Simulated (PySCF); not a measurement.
Gas-phase reaction: Al(CH₃)₂OH → AlOH + 2 C + 6 H

Computed with PySCF and rigid-rotor harmonic-oscillator thermochemistry at 1 bar. † marks an energy on the PBE0/def2-TZVP geometry and frequencies; other levels use their own. Open shells (unrestricted): C (multiplicity 3), H (multiplicity 2); the rest are closed-shell singlets. Spin-orbit splitting is ignored; it lowers the true energy and changes the entropy of C. Al(CH₃)₂OH: computed as isolated molecules; such fragments, hydroxides, amides, oligomers or adducts are transient or little studied in the gas.

ωB97X-V/def2-TZVP† gives ΔH°(298 K) = 2936 kJ.

Problem. What do ωB97M-V/def2-TZVP†, PBE0/def2-SVP†, PBE/def2-SVP give?

Solution. ωB97M-V/def2-TZVP†: 2928 kJ; PBE0/def2-SVP†: 2943 kJ; PBE/def2-SVP: 2962 kJ. For scale, ΔH°(298 K) is 2936 kJ at this level, 2928 kJ at ωB97M-V/def2-TZVP†, and runs from 2229 to 3282 kJ over the 16 levels computed.
